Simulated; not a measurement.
**PBE/6-31G(d) (spherical functions) run of C5H8O (Methyl cyclopropyl ketone)**

Aim: the vertical singlet–triplet gap of C5H8O (Methyl cyclopropyl ketone) at PBE/6-31G* (spherical functions), from 2 runs. 

The calculation is run with an electronic-structure code.

34 further runs of the same task are left out: 34 set aside as unsound or not needed. Runs told in other sessions of the task aren't counted.

### 1 The system as given

C5H8O: 14 atoms, total charge 0, spin state singlet. As SMILES, `CC(=O)C1CC1`. The shape is that of a PBE0-D4/def2-TZVP optimisation. This is one conformer, not always the lowest.

Bond lengths: C1–C2 1.503 Å, C2–O3 1.210 Å, C2–C4 1.484 Å, C4–C5 1.511 Å, C4–C6 1.511 Å, C5–C6 1.479 Å, C1–H7 1.088 Å, C1–H8 1.094 Å, C1–H9 1.094 Å, C4–H10 1.083 Å, C5–H11 1.082 Å, C5–H12 1.083 Å, C6–H13 1.083 Å, C6–H14 1.082 Å. Some angles: C1–C2–O3 122.1°, C1–C2–C4 116.3°, O3–C2–C4 121.7°, C2–C4–C5 117.1°, C2–C4–C6 117.1°, C5–C4–C6 58.6°, C4–C5–C6 60.7°, C4–C6–C5 60.7°, C2–C1–H7 110.3°, C2–C1–H8 109.9°.

### 2 A single-point energy at PBE/6-31G(d) (spherical functions)

Input file input.yaml:

```yaml
crystal:
  periodic: [false, false, false]
  atoms:
    - symbol: C
      position_ang: [0.348090, -0.218680, 2.121730]
    - symbol: C
      position_ang: [-0.044790, -0.612660, 0.725410]
    - symbol: O
      position_ang: [-0.435710, -1.726020, 0.458330]
    - symbol: C
      position_ang: [0.073060, 0.441780, -0.312770]
    - symbol: C
      position_ang: [0.451760, -0.003860, -1.705710]
    - symbol: C
      position_ang: [-0.938930, 0.418870, -1.434190]
    - symbol: H
      position_ang: [0.224220, -1.060430, 2.800250]
    - symbol: H
      position_ang: [-0.263720, 0.624050, 2.457040]
    - symbol: H
      position_ang: [1.388110, 0.120650, 2.134190]
    - symbol: H
      position_ang: [0.431610, 1.409280, 0.017080]
    - symbol: H
      position_ang: [1.098600, 0.653830, -2.271830]
    - symbol: H
      position_ang: [0.635580, -1.064970, -1.817890]
    - symbol: H
      position_ang: [-1.689640, -0.358180, -1.363860]
    - symbol: H
      position_ang: [-1.278270, 1.376320, -1.807790]
basis:
  gaussian:
    orbitals: 6-31G_st_-spherical.json
hamiltonian:
  xc: {name: PBE}
accuracy: high
output:
  orbitals: {seedname: orbitals}
```

The basis set 6-31G* is read from a file made from the Basis Set Exchange's data (not shown).

Started as:

```sh
$ dft run input.yaml --threads 1 --pin off --max-ram 3480MiB --events-out events.jsonl --progress --plain --runs-dir runs
```

Log:

```text
Warning: RAYON_NUM_THREADS=1 ignored (pool sized by the plan → 1); use --threads N
Functional definition: PBE
  name "PBE"
  parameter kappa = 0.804
  parameter beta = 0.06672455060314922
  exchange = pbe_x(kappa = kappa, mu = beta*pi^2/3)
  correlation = pbe_c(beta = beta)
2531 factors; integrals over basis functions are off by at most 3.4e-9 eV
mean field evaluation 1: about -7341.0946 eV, gradient 6.9e1 eV
mean field evaluation 2: about -7326.0103 eV, gradient 1.1e2 eV
mean field evaluation 4: about -7352.2004 eV, gradient 5.8e0 eV
mean field evaluation 8: about -7352.2558 eV, gradient 7.6e-1 eV
mean field evaluation 16: about -7352.2573 eV, gradient 1.8e-4 eV
mean field -7352.25726473 eV, -270.1904709399 hartree, gradient 1.6e-8 eV, S^2 0.000000; 0 other end points of the search recorded, 0 dependent functions left out
reference -7352.25726716 eV, -270.1904710291 hartree; 23, 23 occupied and 77, 77 virtual orbitals, 2531 factors
Total energy: -7352.25726716 eV, -270.1904710291 hartree
```

It took 4.5 s on 1 thread of AMD EPYC 9R45 (Zen 5), shared host; peak memory 0.33 GiB.

### 3 The triplet at the same level

Input file molecule.yaml:

```yaml
crystal:
  periodic: [false, false, false]
  atoms:
    - {symbol: C, position_ang: [0.348090, -0.218680, 2.121730]}
    - {symbol: C, position_ang: [-0.044790, -0.612660, 0.725410]}
    - {symbol: O, position_ang: [-0.435710, -1.726020, 0.458330]}
    - {symbol: C, position_ang: [0.073060, 0.441780, -0.312770]}
    - {symbol: C, position_ang: [0.451760, -0.003860, -1.705710]}
    - {symbol: C, position_ang: [-0.938930, 0.418870, -1.434190]}
    - {symbol: H, position_ang: [0.224220, -1.060430, 2.800250]}
    - {symbol: H, position_ang: [-0.263720, 0.624050, 2.457040]}
    - {symbol: H, position_ang: [1.388110, 0.120650, 2.134190]}
    - {symbol: H, position_ang: [0.431610, 1.409280, 0.017080]}
    - {symbol: H, position_ang: [1.098600, 0.653830, -2.271830]}
    - {symbol: H, position_ang: [0.635580, -1.064970, -1.817890]}
    - {symbol: H, position_ang: [-1.689640, -0.358180, -1.363860]}
    - {symbol: H, position_ang: [-1.278270, 1.376320, -1.807790]}
basis:
  gaussian:
    orbitals: 6-31G_st_-spherical.json
magnetization:
  spin_polarized: true
  initial_magnetization: 2
hamiltonian:
  xc: {name: PBE}
accuracy: high
output: {orbitals: {seedname: orbitals}}
```

The basis set 6-31G* is read from a file made from the Basis Set Exchange's data (not shown).

Started as:

```sh
$ dft run molecule.yaml --threads 1 --pin off --max-ram 3480MiB --events-out events.jsonl --progress --plain --runs-dir runs
```

Log:

```text
Warning: RAYON_NUM_THREADS=1 ignored (pool sized by the plan → 1); use --threads N
[... 6 set-up lines as earlier in the session ...]
2531 factors; integrals over basis functions are off by at most 3.4e-9 eV
mean field evaluation 1: about -7338.0378 eV, gradient 4.5e1 eV
mean field evaluation 2: about -7319.1385 eV, gradient 7.1e1 eV
mean field evaluation 4: about -7348.0634 eV, gradient 5.2e0 eV
mean field evaluation 8: about -7348.2007 eV, gradient 2.5e-1 eV
mean field evaluation 16: about -7348.2010 eV, gradient 3.9e-5 eV
mean field evaluation 32: about -7348.0182 eV, gradient 4.6e0 eV
mean field -7348.20100532 eV, -270.0414061561 hartree, gradient 1.2e-8 eV, S^2 2.002885; 2 other end points of the search recorded, 0 dependent functions left out
reference -7348.20100780 eV, -270.0414062472 hartree; 24, 22 occupied and 76, 78 virtual orbitals, 2531 factors
Total energy: -7348.20100780 eV, -270.0414062472 hartree
```

Run time: 8.1 s. Hardware: 1 thread of AMD EPYC 9R45 (Zen 5), shared host; peak memory 0.4 GiB.

### 4 Summary of results

Level: PBE/6-31G* (spherical functions).

```
                                        quantity          value
                           singlet: total energy  -270.19047 Eh
                            singlet: HOMO energy       -5.21 eV
                            singlet: LUMO energy       -1.04 eV
                          singlet: HOMO–LUMO gap        4.17 eV
                           triplet: total energy  -270.04141 Eh
     triplet: HOMO energy (highest over α and β)       -1.44 eV
                                   triplet: ⟨S²⟩          2.003
vertical energy of the triplet above the singlet       4.056 eV
```

In words: At this shape the triplet lies 4.06 eV (94 kcal/mol) above the singlet.
